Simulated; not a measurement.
We consider zinc-blende AlP, described by r²SCAN0 (plane waves, PAW).

Numerical settings: plane-wave cutoff 600 eV, 8×8×8 k mesh, finite displacements, scalar-relativistic PAW data made under PBE.

Cell (relaxed at this level):

```
AlP
1.0
    0.00000     2.73052     2.73052
    2.73052     0.00000     2.73052
    2.73052     2.73052     0.00000
Al P
1 1
Direct
  0.00000   0.00000   0.00000
  0.75000   0.75000   0.75000
```

Q: Give the computed zone-centre TO phonon frequency.

A: 
- zone-centre TO phonon frequency: 450 cm⁻¹

Computing time: roughly 100 core-minutes.

The program is a quantum-chemistry and plane-wave code.
